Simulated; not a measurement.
**Molecular dynamics of H$_{4}$NO**

input.yaml

```yaml
crystal:
  periodic: [false, false, false]
  atoms:
    - { symbol: H, position_ang: [-0.278662, -0.368969, -0.347435] }
    - { symbol: O, position_ang: [0.44182, -1.37665, -0.037404] }
    - { symbol: "N", position_ang: [-0.655934, 0.700345, -0.141947] }
    - { symbol: H, position_ang: [1.371498, -1.099881, -0.037438] }
    - { symbol: H, position_ang: [0.096334, 1.381734, -0.262614] }
    - { symbol: H, position_ang: [-0.974956, 0.763422, 0.826839] }
magnetization:
  spin_polarized: true
  initial_magnetization: 1
basis:
  gaussian: { orbitals: def2-SVPD }
hamiltonian:
  xc: b3lyp
  dispersion: d4
md:
  timestep: 0.5
  n_steps: 200
  ensemble: nve
  temperature: 100.0
  initial_velocities: maxwell_boltzmann
  seed: 6405
```

Command:

```bash
$ dft run input.yaml --threads 2 --pin off --max-ram 3072MiB --backend cpu --events-out ev --progress --plain --runs-dir out
```

It starts at the highest image of a converged band, a first-order saddle point between two minima.

Output, in part (step lines, the closing report, with atoms numbered from 0):

```
md step     0: t =     0.00 fs  T =   100.0 K  F+E_penalty+E_count = -3597.76928697 eV  E_kin = 0.051704 eV  conserved = -3597.71758297 eV  (46 SCF iters)
md step     1: t =     0.50 fs  T =    97.1 K  F+E_penalty+E_count = -3597.76778690 eV  E_kin = 0.050229 eV  conserved = -3597.71755812 eV  (41 SCF iters)
md step     2: t =     1.00 fs  T =    89.3 K  F+E_penalty+E_count = -3597.76366183 eV  E_kin = 0.046189 eV  conserved = -3597.71747273 eV  (41 SCF iters)
md step     3: t =     1.50 fs  T =    79.1 K  F+E_penalty+E_count = -3597.75826744 eV  E_kin = 0.040907 eV  conserved = -3597.71736065 eV  (41 SCF iters)
md step     4: t =     2.00 fs  T =    69.8 K  F+E_penalty+E_count = -3597.75335442 eV  E_kin = 0.036081 eV  conserved = -3597.71727322 eV  (41 SCF iters)
md step     5: t =     2.50 fs  T =    63.9 K  F+E_penalty+E_count = -3597.75028151 eV  E_kin = 0.033030 eV  conserved = -3597.71725103 eV  (40 SCF iters)
md step     6: t =     3.00 fs  T =    62.1 K  F+E_penalty+E_count = -3597.74940116 eV  E_kin = 0.032103 eV  conserved = -3597.71729859 eV  (40 SCF iters)
md step     7: t =     3.50 fs  T =    63.1 K  F+E_penalty+E_count = -3597.74998990 eV  E_kin = 0.032608 eV  conserved = -3597.71738221 eV  (39 SCF iters)
[... lines left out ...]
md step   197: t =    98.50 fs  T =   483.7 K  F+E_penalty+E_count = -3597.96849175 eV  E_kin = 0.250073 eV  conserved = -3597.71841871 eV  (35 SCF iters)
md step   198: t =    99.00 fs  T =   445.9 K  F+E_penalty+E_count = -3597.94852866 eV  E_kin = 0.230560 eV  conserved = -3597.71796849 eV  (35 SCF iters)
md step   199: t =    99.50 fs  T =   405.6 K  F+E_penalty+E_count = -3597.92716012 eV  E_kin = 0.209714 eV  conserved = -3597.71744591 eV  (36 SCF iters)
md step   200: t =   100.00 fs  T =   377.6 K  F+E_penalty+E_count = -3597.91229018 eV  E_kin = 0.195231 eV  conserved = -3597.71705945 eV  (32 SCF iters)
Total energy: -3597.91253478 eV, -132.2208469004 hartree
Atom 0 at    -0.040248    -1.721595    -0.473488 Å, force     2.077625    -0.792843     0.552493 eV/Å
Atom 1 at     0.810838    -1.971474     0.011357 Å, force    -0.900117     0.129671    -0.866907 eV/Å
Atom 2 at    -1.035434     1.514291    -0.174124 Å, force    -0.178855    -0.112905    -0.603629 eV/Å
Atom 3 at     1.438337    -2.481462    -0.556720 Å, force    -1.195561     0.704104     0.299796 eV/Å
Atom 4 at    -0.496111     2.195542     0.354306 Å, force     0.330412     0.432299     0.263460 eV/Å
Atom 5 at    -1.271357     0.814425     0.528444 Å, force    -0.133504    -0.360327     0.354789 eV/Å
Dipole moment:     0.022207    -0.084726     0.014448 e Å
```

The steps, from the saved trajectory:

```csv
time (fs),T (K),potential energy less start (eV),conserved less start (meV/atom)
0.0,100,0.000,0.00
3.0,62,0.020,0.05
6.0,54,0.024,0.05
9.0,128,-0.014,0.03
12.0,271,-0.088,0.01
15.0,227,-0.065,0.11
18.0,429,-0.171,-0.16
21.0,366,-0.137,0.12
24.0,559,-0.239,-0.25
27.0,561,-0.240,-0.24
30.0,477,-0.194,0.14
33.0,707,-0.316,-0.32
36.0,658,-0.290,-0.27
39.0,522,-0.217,0.14
42.0,684,-0.303,-0.20
45.0,709,-0.317,-0.30
48.0,510,-0.211,0.13
51.0,620,-0.269,-0.09
54.0,716,-0.320,-0.31
57.0,509,-0.211,0.11
60.0,526,-0.220,0.06
63.0,674,-0.298,-0.25
66.0,519,-0.217,0.05
69.0,467,-0.189,0.13
72.0,601,-0.260,-0.20
75.0,524,-0.219,0.00
78.0,443,-0.177,0.15
81.0,519,-0.217,-0.12
84.0,525,-0.220,-0.08
87.0,448,-0.179,0.09
90.0,466,-0.190,-0.08
93.0,507,-0.211,-0.12
96.0,450,-0.181,0.05
99.0,446,-0.179,-0.06
```

All steps were run. The conserved energy stayed within 0.34 meV per atom of its start (net change 0.087 meV per atom), so the integration is sound. The system heated up, since it started high on the potential surface and ran downhill. A run of 0.1 ps of so small a system gives no equilibrium averages.

The step under study would form H1–N3 and break H1–O2. These pairs go: H1–N3 1.15 → 3.40 Å, H1–O2 1.28 → 1.01 Å. In the last frame they stand as before the step (other bonds may differ from the relaxed reactants and products). It ends as H2N + H2O. Pairs count as bonded within 1.25 times the sum of covalent radii (0.12 Å more for H–H).

Last frame:

```xyz
6
Properties=species:S:1:pos:R:3
H -0.040 -1.722 -0.473
O 0.811 -1.972 0.011
N -1.035 1.514 -0.174
H 1.438 -2.482 -0.557
H -0.496 2.196 0.354
H -1.271 0.814 0.528
```

Time of the run: 5.6 min on 2 threads of Arm Neoverse N1, with other jobs on the host, peak memory 0.15 GiB.
